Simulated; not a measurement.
Born–Oppenheimer molecular dynamics of C3H3N2 + H2O (11 atoms, charge -1, multiplicity 1). It starts from a relaxed structure.

All numbers below come from RHF/STO-3G.

| Item | Value |
| --- | --- |
| ensemble | NVE (velocity Verlet) |
| time step | 0.25 fs |
| steps asked | 250 |
| starting velocities drawn for | 400 K |
| seed | 808591 |

Frames 2.5 fs apart, positions in Å, forces in eV/Å.

Velocities at 15.0 fs (Å/ps):

```
O 2.05 -0.63 5.43
H -19.55 -6.11 5.52
C -7.91 3.30 -5.61
C -2.11 1.55 2.12
N 4.74 0.59 -1.07
C 0.69 -2.91 -0.72
N 3.75 -1.18 0.91
H -4.71 -11.33 -19.25
H -8.69 -16.01 -14.60
H 0.53 3.05 -13.39
H -6.94 25.26 7.96
```

```xyz
11
Properties=species:S:1:pos:R:3:forces:R:3 time_fs=15.0 energy_less_start_eV=0.202 T=227
O 0.138 0.537 -2.849 1.60 -0.12 0.16
H -0.799 0.584 -3.080 -1.70 0.11 -0.53
C -1.117 -0.373 0.495 0.13 0.27 2.08
C -0.098 0.030 -0.312 -0.77 -0.19 -0.71
N 0.975 0.071 0.569 0.69 0.06 0.57
C 0.557 -0.235 1.866 -0.68 -0.82 0.50
N -0.724 -0.526 1.894 -0.03 0.00 -1.61
H -2.166 -0.498 0.253 0.31 -0.06 -0.02
H 0.058 0.312 -1.837 0.22 0.25 -0.41
H 1.902 0.424 0.332 0.08 -0.07 0.08
H 1.227 -0.438 2.694 0.17 0.56 -0.12
11
Properties=species:S:1:pos:R:3:forces:R:3 time_fs=17.5 energy_less_start_eV=0.258 T=179
O 0.143 0.536 -2.837 -2.11 0.26 -2.21
H -0.857 0.571 -3.074 1.95 0.01 0.20
C -1.136 -0.365 0.487 1.30 0.16 2.23
C -0.105 0.033 -0.308 -0.57 -0.30 -0.79
N 0.987 0.072 0.567 -0.32 -0.05 0.35
C 0.557 -0.244 1.865 -0.24 -0.30 0.06
N -0.715 -0.529 1.892 -0.89 -0.08 -1.63
H -2.168 -0.527 0.208 0.21 0.00 0.27
H 0.044 0.277 -1.867 0.32 0.08 1.23
H 1.906 0.430 0.303 0.09 -0.08 0.29
H 1.217 -0.361 2.713 0.25 0.30 0.00
11
Properties=species:S:1:pos:R:3:forces:R:3 time_fs=20.0 energy_less_start_eV=0.239 T=195
O 0.143 0.535 -2.831 -0.50 -0.18 -0.72
H -0.829 0.559 -3.063 0.30 0.08 -0.17
C -1.148 -0.355 0.489 2.10 0.06 1.78
C -0.115 0.035 -0.309 0.00 -0.37 -0.38
N 0.999 0.074 0.567 -1.30 -0.13 0.07
C 0.556 -0.255 1.865 0.67 0.29 -0.09
N -0.710 -0.532 1.884 -1.47 -0.18 -1.11
H -2.159 -0.557 0.177 -0.06 0.01 0.45
H 0.051 0.252 -1.840 0.34 0.53 0.05
H 1.915 0.430 0.291 0.05 -0.10 0.39
H 1.219 -0.266 2.729 -0.12 -0.01 -0.26
11
Properties=species:S:1:pos:R:3:forces:R:3 time_fs=22.5 energy_less_start_eV=0.294 T=148
O 0.141 0.533 -2.829 2.24 -0.39 0.65
H -0.791 0.552 -3.062 -2.16 0.07 -0.56
C -1.150 -0.345 0.500 1.83 -0.25 0.99
C -0.124 0.035 -0.311 0.80 -0.24 0.00
N 1.004 0.075 0.567 -1.92 -0.17 -0.07
C 0.558 -0.264 1.864 0.81 0.75 -0.34
N -0.711 -0.536 1.871 -1.27 -0.15 -0.25
H -2.151 -0.585 0.174 0.02 0.11 0.56
H 0.075 0.257 -1.809 -0.04 0.74 -1.01
H 1.927 0.425 0.301 -0.02 -0.10 0.31
H 1.216 -0.172 2.731 -0.28 -0.37 -0.26
11
Properties=species:S:1:pos:R:3:forces:R:3 time_fs=25.0 energy_less_start_eV=0.263 T=174
O 0.145 0.531 -2.825 -0.98 0.24 -1.80
H -0.842 0.548 -3.085 1.48 -0.08 0.63
C -1.143 -0.337 0.516 1.02 -0.63 0.20
C -0.130 0.034 -0.314 1.39 0.09 -0.01
N 1.002 0.075 0.567 -1.92 -0.12 -0.04
C 0.564 -0.269 1.861 -0.13 0.75 -0.71
N -0.718 -0.541 1.858 -0.28 0.02 0.81
H -2.143 -0.607 0.202 0.07 0.24 0.44
H 0.095 0.302 -1.826 -0.55 0.13 0.20
H 1.937 0.414 0.328 -0.11 -0.08 0.10
H 1.198 -0.099 2.720 0.01 -0.54 0.20
11
Properties=species:S:1:pos:R:3:forces:R:3 time_fs=27.5 energy_less_start_eV=0.261 T=176
O 0.147 0.529 -2.828 -0.55 0.45 -2.13
H -0.830 0.541 -3.079 0.91 -0.04 0.34
C -1.131 -0.331 0.534 0.27 -0.84 -0.57
C -0.129 0.033 -0.316 1.34 0.34 0.01
N 0.992 0.074 0.567 -1.27 0.06 -0.01
C 0.570 -0.271 1.855 -1.00 0.48 -0.30
N -0.725 -0.546 1.847 0.85 0.21 1.80
H -2.132 -0.614 0.255 -0.17 0.27 0.04
H 0.087 0.355 -1.834 -0.36 -0.27 0.77
H 1.940 0.399 0.361 -0.18 -0.05 -0.18
H 1.180 -0.058 2.718 0.16 -0.60 0.23
11
Properties=species:S:1:pos:R:3:forces:R:3 time_fs=30.0 energy_less_start_eV=0.326 T=121
O 0.147 0.529 -2.837 2.21 0.29 0.49
H -0.782 0.531 -3.058 -2.43 0.02 -0.86
C -1.118 -0.330 0.548 -0.59 -0.88 -1.33
C -0.122 0.034 -0.319 0.63 0.36 0.22
N 0.977 0.074 0.567 -0.24 0.28 0.04
C 0.570 -0.271 1.848 -1.15 0.24 0.76
N -0.729 -0.549 1.845 1.49 0.31 2.31
H -2.130 -0.605 0.311 -0.21 0.30 -0.34
H 0.060 0.395 -1.808 0.33 -0.29 -0.67
H 1.934 0.380 0.384 -0.11 0.01 -0.41
H 1.170 -0.053 2.727 0.07 -0.64 -0.22
11
Properties=species:S:1:pos:R:3:forces:R:3 time_fs=32.5 energy_less_start_eV=0.288 T=153
O 0.154 0.529 -2.846 -1.45 0.35 -0.30
H -0.834 0.523 -3.076 1.12 0.02 -0.07
C -1.107 -0.333 0.556 -1.32 -0.79 -1.63
C -0.112 0.037 -0.320 -0.41 0.22 0.27
N 0.960 0.075 0.567 0.90 0.44 0.18
C 0.565 -0.269 1.844 -0.86 0.03 1.25
N -0.727 -0.552 1.851 1.26 0.30 2.03
H -2.139 -0.579 0.347 0.05 0.29 -0.51
H 0.049 0.416 -1.814 0.46 -0.41 -0.59
H 1.921 0.362 0.383 0.01 0.06 -0.43
H 1.166 -0.085 2.726 0.25 -0.50 -0.21
11
Properties=species:S:1:pos:R:3:forces:R:3 time_fs=35.0 energy_less_start_eV=0.229 T=203
O 0.156 0.532 -2.856 -1.81 0.40 -1.56
H -0.839 0.516 -3.102 1.74 0.03 0.25
C -1.103 -0.340 0.556 -1.25 -0.48 -1.27
C -0.103 0.040 -0.320 -1.40 -0.04 0.21
N 0.947 0.078 0.568 1.79 0.48 0.35
C 0.556 -0.267 1.847 -0.01 0.01 1.09
N -0.720 -0.553 1.867 0.18 0.20 1.06
H -2.146 -0.536 0.355 0.07 0.12 -0.47
H 0.063 0.413 -1.849 0.17 -0.45 0.44
H 1.909 0.347 0.358 0.04 0.04 -0.21
H 1.177 -0.146 2.715 0.47 -0.30 0.10
11
Properties=species:S:1:pos:R:3:forces:R:3 time_fs=37.5 energy_less_start_eV=0.175 T=250
O 0.153 0.535 -2.871 2.57 0.37 -0.29
H -0.768 0.509 -3.119 -2.42 -0.09 -0.61
C -1.105 -0.349 0.549 -0.65 -0.07 -0.60
C -0.102 0.044 -0.319 -1.84 -0.31 0.31
N 0.942 0.083 0.570 1.98 0.38 0.39
C 0.547 -0.265 1.854 1.46 0.15 0.98
N -0.712 -0.553 1.887 -1.14 0.04 -0.09
H -2.150 -0.486 0.335 -0.10 -0.11 -0.26
H 0.088 0.384 -1.866 -0.11 -0.23 0.16
H 1.899 0.334 0.320 0.11 0.01 0.12
H 1.213 -0.226 2.705 0.15 -0.15 -0.11
11
Properties=species:S:1:pos:R:3:forces:R:3 time_fs=40.0 energy_less_start_eV=0.117 T=299
O 0.158 0.540 -2.888 0.33 0.09 -0.50
H -0.798 0.499 -3.161 0.10 -0.05 0.32
C -1.110 -0.359 0.540 -0.35 0.25 0.14
C -0.109 0.046 -0.317 -1.40 -0.44 0.38
N 0.945 0.089 0.574 1.34 0.17 0.32
C 0.545 -0.262 1.867 2.15 0.07 0.51
N -0.708 -0.553 1.906 -1.65 -0.01 -0.99
H -2.159 -0.443 0.300 0.01 -0.27 0.08
H 0.106 0.343 -1.874 -0.49 0.10 -0.36
H 1.895 0.322 0.290 0.22 0.01 0.35
H 1.258 -0.314 2.690 -0.27 0.08 -0.24
11
Properties=species:S:1:pos:R:3:forces:R:3 time_fs=42.5 energy_less_start_eV=0.184 T=242
O 0.163 0.545 -2.907 -1.82 -0.22 -0.85
H -0.830 0.486 -3.188 2.11 0.09 0.78
C -1.117 -0.367 0.532 -0.21 0.46 1.02
C -0.123 0.046 -0.312 -0.35 -0.36 0.22
N 0.953 0.097 0.579 0.37 -0.07 0.22
C 0.553 -0.259 1.882 1.06 -0.24 -0.57
N -0.712 -0.553 1.922 -0.92 0.12 -1.53
H -2.167 -0.416 0.270 0.12 -0.38 0.34
H 0.098 0.307 -1.900 -0.36 0.34 -0.25
H 1.905 0.310 0.279 0.17 0.00 0.41
H 1.290 -0.398 2.664 -0.17 0.27 0.20
```

Of the whole run (62 fs, mean temperature of the second half 222 K): The conserved energy stayed within 0.067 meV per atom of its start (net change 0.048 meV per atom), so the integration is sound. The temperature averaged 0.55 of the 400 K drawn at the start: a run that starts near a minimum puts about half its kinetic energy into the potential. A run of 0.062 ps of so small a system gives no equilibrium averages. Limits of this set-up: minimal basis, an anion without diffuse functions, the dipole of an ion depends on the origin.

The run took 2.8 min on 1 CPU thread of a shared host.
